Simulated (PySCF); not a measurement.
**triplet [NO2]+: levels of theory compared**

Aim: a comparison of 6 runs (UHF/3-21G, UB3LYP/6-31G*, U-wB97M-V/def2-TZVPPD, UBHLYP/def2-TZVPPD, UM06-2X/def2-TZVPPD, UTPSS/def2-TZVPPD) of triplet [NO2]+. The job is set up through a Python script.

The results are computed with PySCF 2.14.0.

1 further run of the same task is left out (set aside as unsound or not needed).

## Step 1: Starting point

The species is [NO2]+ (3 atoms), meant as a triplet with charge +1. As SMILES of the parent species, `O=[N+]=O`. The shape is that of a PBE0-D4/def2-TZVP optimisation. That shape belongs to the parent species and isn't relaxed for this state.

Bond lengths: O1–N2 1.110 Å, N2–O3 1.110 Å. Angles: O1–N2–O3 180.0°.

## Step 2: A single-point energy at UHF/3-21G (run 1)

File input.py:

```python
from pyscf import gto, scf

molecule = gto.Mole()
molecule.atom = '''
O     -0.572980     0.927020    -0.209580
N     -0.000010    -0.000010     0.000000
O      0.572990    -0.927010     0.209580
'''
molecule.verbose = 3
molecule.max_memory = 1860
molecule.spin = 2
molecule.basis = '3-21g'
molecule.charge = 1
molecule.build()

mf = scf.UHF(molecule)
mf.conv_tol = 1e-10
mf.kernel()
if not mf.converged:
    mf = mf.newton().run(mf.mo_coeff, mf.mo_occ)

e_tot = mf.e_tot
print('E(%s) = %.9f' % ('HF', e_tot))
```

Launch:

```sh
$ OMP_NUM_THREADS=1 python input.py
```

Standard output:

```text
WARN: HOMO 0.0803025290750776 >= LUMO -0.457093908304821

converged SCF energy = -202.329025676374  <S^2> = 2.0114147  2S+1 = 3.0076002
E(HF) = -202.329025676
```

Wall time 0.44 s (1 thread of Arm Neoverse V2, shared host); peak memory 0.1 GiB.

## Step 3: The energy at UB3LYP/6-31G(d) (spherical functions) (run 2)

File input.xyz:

```xyz
3

O     -0.572980     0.927020    -0.209580
N     -0.000010    -0.000010     0.000000
O      0.572990    -0.927010     0.209580
```

File input.py:

```python
from pyscf import gto, dft

molecule = gto.M(
    atom='input.xyz',
    spin=2,
    charge=1,
    basis='6-31g*',
    verbose=3,
    max_memory=1860,
)

mf = dft.UKS(molecule, xc='b3lyp')
mf.conv_tol = 1e-10
mf.grids.level = 5
mf.kernel()
if not mf.converged:
    mf = mf.newton().run(mf.mo_coeff, mf.mo_occ)

e_tot = mf.e_tot
print('E(%s) = %.9f' % ('B3LYP', e_tot))
```

Launch:

```sh
$ OMP_NUM_THREADS=1 python input.py
```

Standard output:

```text
WARN: HOMO -0.0502076325974152 >= LUMO -0.425956477919179

WARN: HOMO -0.621268510833747 >= LUMO -0.67151780834795

WARN: HOMO -0.551344956838283 >= LUMO -0.663972037438844

WARN: HOMO -0.527105633770093 >= LUMO -0.629620890366445

WARN: HOMO -0.53142443035892 >= LUMO -0.631255429841689

WARN: HOMO -0.531045712432121 >= LUMO -0.630392468694341

WARN: HOMO -0.531099033947697 >= LUMO -0.630303983420721

WARN: HOMO -0.531081427887573 >= LUMO -0.630299731037799

WARN: HOMO -0.531057292250112 >= LUMO -0.630303168728778

WARN: HOMO -0.531072878736866 >= LUMO -0.630326792794536

WARN: HOMO -0.531074843678572 >= LUMO -0.63032469099862

WARN: HOMO -0.531076037517716 >= LUMO -0.630325308463584

WARN: HOMO -0.531075227963242 >= LUMO -0.63032504037529

converged SCF energy = -204.479650971946  <S^2> = 2.0042849  2S+1 = 3.0028552
E(B3LYP) = -204.479650972
```

It took 5.7 s on 1 thread of Arm Neoverse V2, shared host; peak memory 0.26 GiB.

Runs 3 to 5 aren't shown in full; the table further down has their settings and results.

## Step 4: A single-point energy at UTPSS/def2-TZVPPD (run 6)

File geometry.xyz:

```xyz
3
NO2
O     -0.572980     0.927020    -0.209580
N     -0.000010    -0.000010     0.000000
O      0.572990    -0.927010     0.209580
```

File calc.py:

```python
from pyscf import gto, dft

molecule = gto.M(
    atom='geometry.xyz',
    charge=1,
    max_memory=1860,
    spin=2,
    basis='def2-tzvppd',
    verbose=3,
)

myscf = dft.UKS(molecule, xc='tpss')
myscf.conv_tol = 1e-10
myscf.grids.level = 5
myscf.kernel()
if not myscf.converged:
    myscf = myscf.newton().run(myscf.mo_coeff, myscf.mo_occ)

energy = myscf.e_tot
print('E = %.10f Eh' % energy)
```

Launch:

```sh
$ OMP_NUM_THREADS=1 python calc.py
```

Standard output:

```text
WARN: HOMO -0.065761616859917 >= LUMO -0.40501889244252

WARN: HOMO -0.559686406807963 >= LUMO -0.694847554984072

WARN: HOMO -0.49846662699354 >= LUMO -0.691936721993955

WARN: HOMO -0.469498148963517 >= LUMO -0.654843771914997

WARN: HOMO -0.473825169854251 >= LUMO -0.657697283802349

WARN: HOMO -0.473728644914011 >= LUMO -0.657129773909247

WARN: HOMO -0.473892856614512 >= LUMO -0.657230696449211

WARN: HOMO -0.473917556681087 >= LUMO -0.657246148670353

WARN: HOMO -0.473889439121152 >= LUMO -0.657225820758256

WARN: HOMO -0.473888434308257 >= LUMO -0.657224166739127

WARN: HOMO -0.473888732355292 >= LUMO -0.657224638278976

WARN: HOMO -0.473888713274427 >= LUMO -0.657224515307796

converged SCF energy = -204.62267620551  <S^2> = 2.004411  2S+1 = 3.0029392
E = -204.6226762055 Eh
```

It took 49 s on 1 thread of Arm Neoverse V2, shared host; peak memory 0.68 GiB.

## Step 5: All runs side by side

```csv
run,level,integration grid,nlc grid,energy (Eh),HOMO energy (eV),LUMO energy (eV),⟨S²⟩,wall time
1,UHF/3-21G,–,–,-202.329026,-20.78,-10.27,2.011,0.44 s
2,UB3LYP/6-31G* (spherical functions),5,–,-204.479651,-14.45,–,2.004,5.7 s
3,U-wB97M-V/def2-TZVPPD,5,1,-204.530322,-16.92,-14.33,2.004,1.7 min
4,UBHLYP/def2-TZVPPD,5,–,-204.480665,-16.70,-14.92,2.009,26 s
5,UM06-2X/def2-TZVPPD,5,–,-204.492267,-16.38,-15.63,2.005,61 s
6,UTPSS/def2-TZVPPD,5,–,-204.622676,-12.90,–,2.004,49 s
```

## Step 6: Outcome

| quantity | value |
| --- | --- |
| run 6: total energy | -204.62268 Eh |
| run 6: HOMO energy (highest over α and β) | -12.90 eV |
| run 6: ⟨S²⟩ | 2.004 |

**Reading.** Totals of different functionals can't be ranked against each other. All runs together took 4.1 min, the longest 1.7 min.
